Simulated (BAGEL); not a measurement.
# ROHF/def2-SVP (density fitting with qzvpp-jkfit) run of C3H6O− (SMILES CC[CH][O-])

What is the vertical doublet–quartet gap of C3H6O− at ROHF/def2-SVP (density fitting with qzvpp-jkfit)? 

The results are computed with BAGEL 1.2.2.

1 further run of the same task is left out (set aside as unsound or not needed). Runs told in other sessions of the task aren't counted.

## (1) The system as given

C3H6O− has 10 atoms, charge -1, and is taken as a doublet. As SMILES, `CC[CH][O-]`. The coordinates come from a GFN2-xTB relaxation. This is one conformer, not always the lowest.

Bond lengths: C1–C2 1.535 Å, C2–C3 1.516 Å, C3–O4 1.311 Å, C1–H5 1.095 Å, C1–H6 1.089 Å, C1–H7 1.091 Å, C2–H8 1.117 Å, C2–H9 1.095 Å, C3–H10 1.120 Å. Some angles: C1–C2–C3 112.0°, C2–C3–O4 121.2°, C1–C2–H8 106.8°, C1–C2–H9 109.4°, C3–C2–H8 113.5°, C3–C2–H9 108.3°, C2–C1–H5 111.9°, C2–C1–H6 110.3°, C2–C1–H7 109.9°, C2–C3–H10 112.5°.

## (2) A single-point energy at ROHF/def2-SVP (density fitting with qzvpp-jkfit)

File calc.json:

```json
{ "bagel": [

{
  "title": "molecule",
  "basis": "svp",
  "df_basis": "qzvpp-jkfit",
  "angstrom": true,
  "geometry": [
    { "atom": "C", "xyz": [    0.363980,    1.135380,   -0.134950 ] },
    { "atom": "C", "xyz": [   -0.558420,   -0.079510,    0.038240 ] },
    { "atom": "C", "xyz": [    0.212960,   -1.384460,    0.017210 ] },
    { "atom": "O", "xyz": [   -0.310610,   -2.475020,   -0.489220 ] },
    { "atom": "H", "xyz": [   -0.192810,    2.078380,   -0.108260 ] },
    { "atom": "H", "xyz": [    0.895030,    1.073770,   -1.084140 ] },
    { "atom": "H", "xyz": [    1.105630,    1.154710,    0.664370 ] },
    { "atom": "H", "xyz": [   -1.132750,    0.083150,    0.982160 ] },
    { "atom": "H", "xyz": [   -1.289710,   -0.099700,   -0.776400 ] },
    { "atom": "H", "xyz": [    0.906690,   -1.486700,    0.890980 ] }
  ]
},
{ "title": "rohf", "charge": -1, "nopen": 1 },
{ "title": "print", "file": "orbitals.molden", "orbitals": true }

]}
```

Started as:

```bash
$ BAGEL_NUM_THREADS=1 BAGEL calc.json > calc.out
```

Log:

```text
* using 1 threads per process

  ===============================================================
  ===============================================================

  *** Geometry ***

  { "atom" : "C", "xyz" : [      0.687823,      2.145557,     -0.255019 ] },
  { "atom" : "C", "xyz" : [     -1.055261,     -0.150252,      0.072263 ] },
  { "atom" : "C", "xyz" : [      0.402436,     -2.616250,      0.032522 ] },
  { "atom" : "O", "xyz" : [     -0.586968,     -4.677110,     -0.924492 ] },
  { "atom" : "H", "xyz" : [     -0.364358,      3.927569,     -0.204582 ] },
  { "atom" : "H", "xyz" : [      1.691362,      2.029131,     -2.048728 ] },
  { "atom" : "H", "xyz" : [      2.089338,      2.182086,      1.255477 ] },
  { "atom" : "H", "xyz" : [     -2.140587,      0.157131,      1.856013 ] },
  { "atom" : "H", "xyz" : [     -2.437199,     -0.188406,     -1.467183 ] },
  { "atom" : "H", "xyz" : [      1.713396,     -2.809456,      1.683708 ] },

  Number of auxiliary basis functions:      410

  Since a DF basis is specified, we compute 2- and 3-index integrals:
    o Being stored without compression. Storage requirement is 0.024 GB

  Number of basis functions:       86
  Number of electrons      :       32

    * METHOD: MOLECULE                             0.15

  *** Open-shell HF ***

  === Nuclear Repulsion ===
   113.7612362834

      * DIIS with orbital gradients will be used.

  === ROHF iteration (svp) ===
      0       -191.44754221          0.03909393           0.07
      1       -191.63382053          0.02305148           0.08
      2       -191.68096465          0.01500283           0.07
      3       -191.71724271          0.00202415           0.07
      4       -191.71770300          0.00065631           0.07
      5       -191.71788687          0.00018815           0.07
      6       -191.71792334          0.00010199           0.07
      7       -191.71793662          0.00006428           0.07
      8       -191.71794091          0.00003387           0.08
      9       -191.71794409          0.00001460           0.07
     10       -191.71793996          0.00000778           0.07
     11       -191.71793851          0.00000383           0.07
     12       -191.71793855          0.00000163           0.07
     13       -191.71793803          0.00000074           0.07
     14       -191.71793784          0.00000029           0.07
     15       -191.71793779          0.00000015           0.07
     16       -191.71793778          0.00000005           0.07
     17       -191.71793776          0.00000003           0.07
     18       -191.71793776          0.00000002           0.07
     19       -191.71793776          0.00000001           0.07
    * SCF iteration converged.

    * S^2 (ROHF) is 0.7500

    * Permanent dipole moment:
           (   -0.074177,    -2.302475,    -0.406367) a.u.

    * METHOD: ROHF                                 1.58

    * METHOD: PRINT                                0.01

  ===============================================================
```

It took 2 s on 1 thread of Arm Neoverse V2, shared host; peak memory 0.097 GiB.

## (3) The quartet

File job.json:

```json
{ "bagel": [

{
  "title": "molecule",
  "basis": "svp",
  "df_basis": "qzvpp-jkfit",
  "angstrom": "true",
  "geometry": [
    { "atom": "C", "xyz": [       0.363980,       1.135380,      -0.134950 ] },
    { "atom": "C", "xyz": [      -0.558420,      -0.079510,       0.038240 ] },
    { "atom": "C", "xyz": [       0.212960,      -1.384460,       0.017210 ] },
    { "atom": "O", "xyz": [      -0.310610,      -2.475020,      -0.489220 ] },
    { "atom": "H", "xyz": [      -0.192810,       2.078380,      -0.108260 ] },
    { "atom": "H", "xyz": [       0.895030,       1.073770,      -1.084140 ] },
    { "atom": "H", "xyz": [       1.105630,       1.154710,       0.664370 ] },
    { "atom": "H", "xyz": [      -1.132750,       0.083150,       0.982160 ] },
    { "atom": "H", "xyz": [      -1.289710,      -0.099700,      -0.776400 ] },
    { "atom": "H", "xyz": [       0.906690,      -1.486700,       0.890980 ] }
  ]
},

{ "title": "rohf", "charge": -1, "nopen": 3 },

{ "title": "print", "file": "orbitals.molden", "orbitals": "true" }

]}
```

Started as:

```bash
$ BAGEL_NUM_THREADS=1 BAGEL job.json > job.out
```

Log:

```text
* using 1 threads per process

  ===============================================================
  ===============================================================

  *** Geometry ***

  { "atom" : "C", "xyz" : [      0.687823,      2.145557,     -0.255019 ] },
  { "atom" : "C", "xyz" : [     -1.055261,     -0.150252,      0.072263 ] },
  { "atom" : "C", "xyz" : [      0.402436,     -2.616250,      0.032522 ] },
  { "atom" : "O", "xyz" : [     -0.586968,     -4.677110,     -0.924492 ] },
  { "atom" : "H", "xyz" : [     -0.364358,      3.927569,     -0.204582 ] },
  { "atom" : "H", "xyz" : [      1.691362,      2.029131,     -2.048728 ] },
  { "atom" : "H", "xyz" : [      2.089338,      2.182086,      1.255477 ] },
  { "atom" : "H", "xyz" : [     -2.140587,      0.157131,      1.856013 ] },
  { "atom" : "H", "xyz" : [     -2.437199,     -0.188406,     -1.467183 ] },
  { "atom" : "H", "xyz" : [      1.713396,     -2.809456,      1.683708 ] },

  Number of auxiliary basis functions:      410

  Since a DF basis is specified, we compute 2- and 3-index integrals:
    o Being stored without compression. Storage requirement is 0.024 GB

  Number of basis functions:       86
  Number of electrons      :       32

    * METHOD: MOLECULE                             0.15

  *** Open-shell HF ***

  === Nuclear Repulsion ===
   113.7612362834

      * DIIS with orbital gradients will be used.

  === ROHF iteration (svp) ===
      0       -191.25474166          0.03219854           0.08
      1       -191.42183337          0.02267163           0.08
      2       -191.47493104          0.01508222           0.08
      3       -191.52104119          0.00462942           0.08
      4       -191.53150632          0.00281914           0.08
      5       -191.53938680          0.00102328           0.08
      6       -191.54105706          0.00027193           0.08
      7       -191.54126656          0.00012082           0.08
      8       -191.54135171          0.00009179           0.10
      9       -191.54137692          0.00006903           0.07
     10       -191.54140819          0.00004744           0.08
     11       -191.54142402          0.00002820           0.07
     12       -191.54142895          0.00002065           0.07
     13       -191.54143000          0.00001689           0.07
     14       -191.54143020          0.00001400           0.07
     15       -191.54143049          0.00001027           0.07
     16       -191.54143033          0.00000712           0.07
     17       -191.54143048          0.00000544           0.07
     18       -191.54143063          0.00000407           0.07
     19       -191.54143095          0.00000317           0.07
     20       -191.54143117          0.00000251           0.07
     21       -191.54143132          0.00000153           0.07
     22       -191.54143129          0.00000112           0.07
     23       -191.54143123          0.00000093           0.07
     24       -191.54143120          0.00000077           0.07
     25       -191.54143118          0.00000066           0.07
     26       -191.54143116          0.00000055           0.07
     27       -191.54143116          0.00000041           0.07
     28       -191.54143118          0.00000033           0.07
     29       -191.54143119          0.00000028           0.07
     30       -191.54143120          0.00000023           0.07
     31       -191.54143120          0.00000018           0.07
     32       -191.54143119          0.00000014           0.07
     33       -191.54143119          0.00000010           0.07
     34       -191.54143118          0.00000008           0.07
     35       -191.54143119          0.00000007           0.07
     36       -191.54143119          0.00000006           0.08
     37       -191.54143119          0.00000004           0.07
     38       -191.54143119          0.00000003           0.07
     39       -191.54143119          0.00000002           0.07
     40       -191.54143119          0.00000002           0.07
     41       -191.54143119          0.00000002           0.07
     42       -191.54143119          0.00000001           0.07
     43       -191.54143119          0.00000001           0.07
    * SCF iteration converged.

    * S^2 (ROHF) is 3.7500

    * Permanent dipole moment:
           (    0.281398,     1.544562,     0.645108) a.u.

    * METHOD: ROHF                                 3.39

    * METHOD: PRINT                                0.02

  ===============================================================
```

Wall time 3.9 s (1 thread of Arm Neoverse V2, shared host); peak memory 0.096 GiB.

## (4) Outcome

At ROHF/def2-SVP (density fitting with qzvpp-jkfit):

| quantity | value |
| --- | --- |
| doublet: total energy | -191.71794 Eh |
| doublet: ⟨S²⟩ | 0.750 |
| quartet: total energy | -191.54143 Eh |
| quartet: ⟨S²⟩ | 3.750 |
| vertical energy of the quartet above the doublet | 4.803 eV |

What this shows: At this shape the quartet lies 4.80 eV (111 kcal/mol) above the doublet. For an anion a state so high probably lies above electron detachment.
